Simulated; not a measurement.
Reaction: CH2O2 (SMILES O=CO) → CH2O2+ (parent SMILES OC=O, doublet) + e-
Each species at its own B3LYP-D3(BJ)/def2-TZVP minimum, one conformer.

Property: adiabatic ionisation energy (0 K, harmonic B3LYP-D3(BJ) zero-point energies), in eV. UHF or UKS for unpaired electrons; spin-orbit terms are left out. CBS(X,Y): correlation extrapolated as X^-3, Hartree-Fock from the larger set. A bracket is a step between two methods taken in the basis named. Functionals run without relativity, which enters their misses. Double hybrids freeze cores in their MP2 part. 'core' is core correlation in cc-pwCVTZ, 'X2C' scalar relativity in cc-pVTZ-DK, both at CCSD(T). The spin of CH2O2+ (parent SMILES O=CO, doublet) was assumed, and the state is the lowest solution found for it.

CCSD(T)/CBS(cc-pVTZ,cc-pVQZ) + [CCSDT(Q) - CCSD(T)]/cc-pVDZ + core + X2C gives 11.34 eV.

### Question
How far off this value is PBE/def2-TZVPD, in which direction, and which of these levels come nearer: r2SCAN/def2-TZVPD, PBE0/def2-TZVPD, wB97M-V/def2-TZVPD, B2PLYP/def2-TZVPD, CCSD(T)/CBS(cc-pVTZ,cc-pVQZ) + core + X2C?

### Answer
PBE gives 11.09 eV, 0.25 eV below it. Differences of the others: r2SCAN/def2-TZVPD -0.35; PBE0/def2-TZVPD -0.30; wB97M-V/def2-TZVPD -0.20; B2PLYP/def2-TZVPD -0.14; CCSD(T)/CBS(cc-pVTZ,cc-pVQZ) + core + X2C 0.00 eV. Nearer than PBE: wB97M-V/def2-TZVPD, B2PLYP/def2-TZVPD, CCSD(T)/CBS(cc-pVTZ,cc-pVQZ) + core + X2C.
